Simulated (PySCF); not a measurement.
# triplet C3HN at 6 levels

Wanted: a comparison of 6 runs (UHF/3-21G, U-r2SCAN/def2-SVPD, U-wB97M-V/def2-SVPD, UCAM-B3LYP/def2-SVPD, UM06-2X/def2-SVPD, UPBE0/def2-SVPD) of triplet C3HN. The job is set up through a Python script.

Program for the calculation: PySCF 2.14.0.

3 further runs of the same task are left out: 3 set aside as unsound or not needed.

## (1) The system as given

C3HN: 5 atoms, total charge 0, spin state triplet. As SMILES of the parent species, `C#CC#N`. Geometry: relaxed at PBE0-D4/def2-TZVP. That shape belongs to the parent species and isn't relaxed for this state.

Bond lengths: C1–C2 1.201 Å, C2–C3 1.369 Å, C3–N4 1.154 Å, C1–H5 1.066 Å. Angles: C1–C2–C3 180.0°, C2–C3–N4 180.0°, C2–C1–H5 179.9°.

## (2) A single-point energy at UHF/3-21G (run 1)

geometry.xyz

```xyz
5
C3HN
C     -0.137800     1.253000     0.148800
C     -0.000300     0.068900     0.002100
C      0.157500    -1.280600    -0.165000
N      0.291100    -2.418400    -0.305600
H     -0.260600     2.303500     0.278300
```

calc.py

```python
from pyscf import gto, scf

molecule = gto.M(
    atom='geometry.xyz',
    charge=0,
    max_memory=1860,
    verbose=3,
    basis='3-21g',
    spin=2,
)

mf = scf.UHF(molecule)
mf.conv_tol = 1e-10
mf.kernel()
if not mf.converged:
    mf = mf.newton().run(mf.mo_coeff, mf.mo_occ)

energy = mf.e_tot
print('E = %.10f Eh' % energy)
```

Started as:

```
$ OMP_NUM_THREADS=1 python calc.py
```

What it wrote:

```text
WARN: HOMO 0.0231129026841215 >= LUMO -0.291919458805122

converged SCF energy = -167.459168226249  <S^2> = 2.1864565  2S+1 = 3.1218305
E = -167.4591682262 Eh
```

Run time: 0.6 s. Hardware: 1 thread of Arm Neoverse V2, shared host; peak memory 0.1 GiB.

## (3) A single-point energy at U-r2SCAN/def2-SVPD (run 2)

calc.py

```python
from pyscf import gto, dft

mol = gto.Mole()
mol.atom = [
    ('C', (-0.137800, 1.253000, 0.148800)),
    ('C', (-0.000300, 0.068900, 0.002100)),
    ('C', (0.157500, -1.280600, -0.165000)),
    ('N', (0.291100, -2.418400, -0.305600)),
    ('H', (-0.260600, 2.303500, 0.278300)),
]
mol.basis = 'def2-svpd'
mol.max_memory = 1860
mol.spin = 2
mol.charge = 0
mol.verbose = 3
mol.build()

calc0 = dft.UKS(mol, xc='r2scan')
calc0.conv_tol = 1e-10
calc0.grids.level = 5
calc0.kernel()
if not calc0.converged:
    calc0 = calc0.newton().run(calc0.mo_coeff, calc0.mo_occ)

energy = calc0.e_tot
print(f'total energy: {energy:.8f} hartree')
```

Started as:

```
$ OMP_NUM_THREADS=1 python calc.py
```

What it wrote:

```text
WARN: HOMO -0.11827507211833 >= LUMO -0.342456473430056

WARN: HOMO -0.0982807763317624 >= LUMO -0.235586039297506

WARN: HOMO -0.0986598486512325 >= LUMO -0.248673408533487

WARN: HOMO -0.130896990291268 >= LUMO -0.264870460665056

WARN: HOMO -0.134623998026218 >= LUMO -0.259557979837343

WARN: HOMO -0.134921103115398 >= LUMO -0.247428230214045

WARN: HOMO -0.138570556493494 >= LUMO -0.248497898723607

WARN: HOMO -0.138442753142116 >= LUMO -0.247990637865508

WARN: HOMO -0.138507970407665 >= LUMO -0.247928485609946

WARN: HOMO -0.138607204374233 >= LUMO -0.247830492481589

WARN: HOMO -0.138608243443282 >= LUMO -0.247720264058874

WARN: HOMO -0.138645248241589 >= LUMO -0.247728515872132

WARN: HOMO -0.138637068747902 >= LUMO -0.247709904179231

WARN: HOMO -0.138642834297177 >= LUMO -0.247713632764687

WARN: HOMO -0.138640131555473 >= LUMO -0.247714266080075

WARN: HOMO -0.138639918602387 >= LUMO -0.247713599646299

WARN: HOMO -0.138640370325848 >= LUMO -0.247714442947995

WARN: HOMO -0.138640062946362 >= LUMO -0.247714167228524

converged SCF energy = -169.185986086523  <S^2> = 2.0121607  2S+1 = 3.0080962
total energy: -169.18598609 hartree
```

It took 65 s on 1 thread of Arm Neoverse V2, shared host; peak memory 0.49 GiB.

Runs 3 to 5 aren't shown in full; the table further down has their settings and results.

## (4) A single-point energy at UPBE0/def2-SVPD (run 6)

run.py

```python
from pyscf import gto, dft

mol = gto.M(
    atom=[
    ('C', (-0.137800, 1.253000, 0.148800)),
    ('C', (-0.000300, 0.068900, 0.002100)),
    ('C', (0.157500, -1.280600, -0.165000)),
    ('N', (0.291100, -2.418400, -0.305600)),
    ('H', (-0.260600, 2.303500, 0.278300)),
],
    spin=2,
    basis='def2-svpd',
    max_memory=1860,
    verbose=4,
)

mf = dft.UKS(mol)
mf.xc = 'pbe0'
mf.conv_tol = 1e-10
mf.grids.level = 5
mf.kernel()
if not mf.converged:
    mf = mf.newton().run(mf.mo_coeff, mf.mo_occ)

energy = mf.e_tot
print('E = %.10f Eh' % energy)
```

Started as:

```
$ OMP_NUM_THREADS=1 python run.py
```

What it wrote:

```text
PySCF version 2.14.0

[... 53 lines left out ...]
[... the frontier-level lines of each cycle are left out ...]
[... 13 lines left out ...]
[... 17 lines left out ...]
[... 17 lines left out ...]
[... 17 lines left out ...]
[... 17 lines left out ...]
[... 1 line left out ...]
cycle= 15 E= -169.077936823548  delta_E= -6.85e-10  |g|= 7.71e-06  |ddm|= 9.83e-05


cycle= 16 E= -169.077936823682  delta_E= -1.35e-10  |g|= 3.51e-06  |ddm|= 6.38e-05


cycle= 17 E= -169.07793682371  delta_E= -2.8e-11  |g|= 1.12e-06  |ddm|= 2.67e-05


Extra cycle  E= -169.077936823708  delta_E= 2.05e-12  |g|= 1.68e-06  |ddm|= 7.75e-06
converged SCF energy = -169.077936823708  <S^2> = 2.0119568  2S+1 = 3.0079606
E = -169.0779368237 Eh
```

Run time: 27 s. Hardware: 1 thread of Arm Neoverse V2, shared host; peak memory 0.44 GiB.

## (5) All runs side by side

```tsv
run	level	integration grid	nlc grid	energy (Eh)	dipole moment (D)	HOMO energy (eV)	⟨S²⟩	wall time
1	UHF/3-21G	–	–	-167.459168	4.19	-7.20	2.186	0.6 s
2	U-r2SCAN/def2-SVPD	5	–	-169.185986	3.89	-3.77	2.012	65 s
3	U-wB97M-V/def2-SVPD	5	1	-169.215205	4.01	-6.40	2.012	2.1 min
4	UCAM-B3LYP/def2-SVPD	5	–	-169.190276	4.01	-5.77	2.014	41 s
5	UM06-2X/def2-SVPD	5	–	-169.185214	4.07	-5.00	2.034	86 s
6	UPBE0/def2-SVPD	5	–	-169.077937	3.90	-4.59	2.012	27 s
```

## (6) Outcome

```
                                 quantity          value
                      run 6: total energy  -169.07794 Eh
                     run 6: dipole moment         3.90 D
run 6: HOMO energy (highest over α and β)       -4.59 eV
                              run 6: ⟨S²⟩          2.012
```

**Reading.** The dipole moment (its size) runs from 3.89 D (U-r2SCAN/def2-SVPD) to 4.19 D (UHF/3-21G). The two ends differ in method and basis. Totals of different functionals can't be ranked against each other. Spin contamination of the reference: run 1 ⟨S²⟩ = 2.19. All runs together took 5.7 min, the longest 2.1 min.
